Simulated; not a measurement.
in.yaml

```yaml
crystal:
  periodic: [false, false, false]
  atoms:
    - {symbol: B, position_ang: [0.000000, -0.307706, 1.826587]}
    - {symbol: Si, position_ang: [0.000000, 0.244910, 0.047705]}
    - {symbol: C, position_ang: [0.000000, -0.300317, -1.540627]}
    - {symbol: H, position_ang: [0.000000, 0.054790, -2.562688]}
basis:
  gaussian: {orbitals: STO-3G}
total_charge: 1
magnetization: {spin_polarized: false, initial_magnetization: 3}
correlation: {method: fic_nevpt4_sd, electrons: outside_noble_gas, active_space: {window: {electrons: 7, orbitals: 7}}}
accuracy: high
```

```sh
$ dft run in.yaml --threads 1 --pin off --events-out ev --progress --plain --max-ram 2393MiB
```

Log:

```
352 factors; integrals over basis functions are off by at most 5.4e-9 eV
mean field evaluation 1: about -9449.5743 eV, gradient 1.9e1 eV
mean field evaluation 2: about -9449.5977 eV, gradient 1.9e1 eV
mean field evaluation 4: about -9452.8047 eV, gradient 4.3e0 eV
mean field evaluation 8: about -9453.4505 eV, gradient 1.4e0 eV
mean field evaluation 16: about -9453.7507 eV, gradient 2.8e-4 eV
mean field evaluation 32: about -9454.1138 eV, gradient 9.0e-8 eV
mean field evaluation 64: about -9454.1138 eV, gradient 8.4e-8 eV
mean field evaluation 96: about -9453.7320 eV, gradient 4.0e-5 eV
mean field evaluation 128: about -9453.1597 eV, gradient 3.8e-1 eV
mean field evaluation 160: about -9453.3062 eV, gradient 4.3e0 eV
mean field evaluation 192: about -9453.2438 eV, gradient 1.8e0 eV
mean field evaluation 224: about -9453.3405 eV, gradient 8.4e-1 eV
mean field evaluation 256: about -9453.7066 eV, gradient 1.2e-2 eV
mean field -9454.11376387 eV, -347.4322725938 hartree, gradient 9.0e-8 eV, S^2 3.750000; 22 other end points of the search recorded, 0 dependent functions left out
reference -9454.11376387 eV, -347.4322725938 hartree; 14, 11 occupied and 6, 9 virtual orbitals, 352 factors
state -9456.40303768 eV, -347.5164018546 hartree
state -9456.40303768 eV, -347.5164018546 hartree; corrected -9458.35867636 eV, -347.5882702506 hartree
state -9456.38385627 eV, -347.5156969509 hartree
state -9456.38385627 eV, -347.5156969509 hartree; corrected -9458.33649305 eV, -347.5874550290 hartree
state -9456.40303768 eV, -347.5164018546 hartree; corrected -9458.35867636 eV, -347.5882702506 hartree
state -9456.23431496 eV, -347.5102014088 hartree
state -9456.23431496 eV, -347.5102014088 hartree; corrected -9458.41357220 eV, -347.5902876352 hartree
state -9456.23431496 eV, -347.5102014088 hartree; corrected -9458.41357220 eV, -347.5902876352 hartree
the orbitals are reached from a further start. From the first start the search ends at -9456.40235633 eV, -347.5163768154 hartree
WARN: the results are in doubt because another end's mean lies 0.169 eV lower, and its corrected mean 0.055 eV higher
Total energy: -9458.41357220 eV, -347.5902876352 hartree
In doubt: another end's mean lies 0.169 eV lower, and its corrected mean 0.055 eV higher
```

Natural occupations: 1.9896 1.7395 1.0113 1.0047 0.9705 0.2544 0.0300.

Ran on 1 thread of Arm Neoverse V1, shared host: 7 s wall, 0.13 GiB peak host memory.
